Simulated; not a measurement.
Input for the program: R-B3LYP/def2-TZVPPD on H2S (SMILES S) with ghost functions, monomers drawn apart or pushed together. Files ending in .json are basis or fitting sets from the Basis Set Exchange.

Input:
```yaml
crystal:
  periodic: [false, false, false]
  atoms:
    - {symbol: S, position_ang: [-1.01864321, 0.17603342, -0.21559395]}
    - {symbol: H, position_ang: [0.06164805, 0.84854057, -0.64360260]}
    - {symbol: H, position_ang: [-0.30103800, -0.53718022, 0.66928767]}
basis:
  gaussian:
    orbitals: def2-TZVPPD.json
    ghost_atoms:
      - {symbol: C, position_ang: [0.10144164, 0.27699428, 3.82487616]}
      - {symbol: F, position_ang: [0.63988222, -0.78463887, 3.09453889]}
      - {symbol: H, position_ang: [0.92238860, 0.85117605, 4.25444738]}
      - {symbol: H, position_ang: [-0.48656191, 0.89680942, 3.14821777]}
      - {symbol: H, position_ang: [-0.52941142, -0.13209158, 4.61402432]}
hamiltonian:
  xc: {name: B3LYP}
scf: {lower_state_search: off}
```

The log:

```
WARN dft: RAYON_NUM_THREADS=2 ignored (pool sized by the plan → 2); use --threads N
Functional definition: B3LYP
these checks for a lower state are left out or cut short: stability, starts, cluster_reference, orbital_swaps, neighbouring_geometries, increment
integrals: 0.10 GiB planned
966 factors; their error is unknown
mean field: 0.91 GiB planned
mean field evaluation 1: about -10868.4340 eV, gradient 1.4e1 eV
mean field evaluation 2: about -10868.5325 eV, gradient 1.4e1 eV
mean field evaluation 4: about -10868.9719 eV, gradient 4.5e-1 eV
mean field evaluation 8: about -10868.9908 eV, gradient 2.1e-3 eV
mean field -10868.99082663 eV, -399.4280456121 hartree, gradient 7.4e-6 eV, S^2 0.000000; 0 other end points of the search recorded, 0 dependent functions left out
reference -10868.99105397 eV, -399.4280539665 hartree; 9, 9 occupied and 204, 204 virtual orbitals, 966 factors
Total energy: -10868.99105397 eV, -399.4280539665 hartree
Checks for a lower state left out: stability, starts, cluster_reference, orbital_swaps, neighbouring_geometries, increment
```

The run converged.

Cost: about 2.0 core-seconds (a rough figure).
